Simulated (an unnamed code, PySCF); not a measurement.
Species: oxirane, C₂H₄O (charge 0, singlet). SMILES: C1OC1
Structure (B3LYP-D3(BJ)/def2-TZVP (unnamed code) minimum search):
```xyz
7

C      0.0073     0.7297    -0.3755
O     -0.0062     0.0039     0.8540
C     -0.0019    -0.7330    -0.3689
H      0.9306     1.2587    -0.5903
H     -0.9061     1.2702    -0.6037
H     -0.9220    -1.2641    -0.5924
H      0.9147    -1.2756    -0.5789
```
Charge 0, spin multiplicity 1.

B3LYP/LANL2DZ beside other levels, property by property. Conventions: LANL2DZ all-electron up to Ne; no spin-orbit coupling; atomisation electronic, to ground-state atoms; UHF or UKS for open shells; 6-31G* and kin with 6d, 5d where marked; non-relativistic; no dispersion term unless named; 6-311+G** with 5d; valence correlation only. Basis-set limits of correlation are two-point, X^-3; Hartree-Fock from the larger set. The bracket is a focal-point correction in the basis named. First-principles rows: single points at B3LYP-D3(BJ) geometries (unnamed code), with unscaled harmonic terms from B3LYP/6-31G* at its own minima, enthalpies of formation by atomisation with measured atoms. Sets without +, aug- or the D of def2-TZVPD hold no diffuse functions, which anions need.

Measured values: Active Thermochemical Tables 1.112 (ions: stationary electron), as tabulated in the package chemicals; NIST CCCBDB, as tabulated in the package chemicals; they hold spin-orbit and core effects, anharmonicity. Coupled cluster (unnamed code) is a level with limits of its own, used here on species with T1 under 0.025 (0.045 for open shells) and stable references: (a) RI-MP2/CBS(aug-cc-pVTZ,aug-cc-pVQZ)+[CCSD(T)-MP2]/aug-cc-pVTZ; (b) RI-MP2/CBS(cc-pVTZ,cc-pVQZ)+[CCSD(T)-MP2]/cc-pVTZ.

```tsv
property	B3LYP/LANL2DZ (unnamed code)	B3LYP/STO-3G (unnamed code)	B3LYP/6-311+G** (unnamed code)	M06-2X/6-31G* (5d) (PySCF)	to compare with
enthalpy of formation at 298 K (kcal/mol)	31.1	-102.9	-3.3	-15.0	-12.6 measured
proton affinity at O (heteroatom site), enthalpy at 298 K, to C1C[OH+]1 (kcal/mol)	187.2	220.9	183.3	180.9	184.3 coupled cluster (b)
deprotonation enthalpy (C-H bond) at 298 K, to [CH-]1CO1 + H+ (kcal/mol)	413.2	503.4	404.4	420.4	405.1 coupled cluster (a)
atomisation energy (kcal/mol)	607.6	741.5	641.9	653.6	650.6 coupled cluster (a)
C-H bond dissociation enthalpy at 298 K, to [CH]1CO1 + H atom (kcal/mol)	104.2	123.6	101.0	104.0	104.7 coupled cluster (b)
size of the dipole moment (D)	2.41	1.20	2.11	2.04	1.89 measured
```

As the rows show:
- enthalpy of formation at 298 K: B3LYP/LANL2DZ lies 43.7 kcal/mol above the measured value.
- proton affinity at O (heteroatom site), enthalpy at 298 K, to C1C[OH+]1: B3LYP/LANL2DZ lies 2.9 kcal/mol above coupled cluster.
- deprotonation enthalpy (C-H bond) at 298 K, to [CH-]1CO1 + H+: B3LYP/LANL2DZ lies 8.1 kcal/mol above coupled cluster.
- atomisation energy: B3LYP/LANL2DZ lies 43.0 kcal/mol below coupled cluster.
- C-H bond dissociation enthalpy at 298 K, to [CH]1CO1 + H atom: B3LYP/LANL2DZ lies 0.5 kcal/mol below coupled cluster.
- size of the dipole moment: B3LYP/LANL2DZ lies 0.52 D above the measured value.

The properties are those with a value to compare with, at most eight drawn at random. No case is left out for the size of its miss. Left out are saddle points of the reference geometry, anions that the best level run finds unbound, excited spin states, species near biochemistry, cases with under five habitual levels, runs that failed or whose electronic state is in doubt, and table entries that another table contradicts.
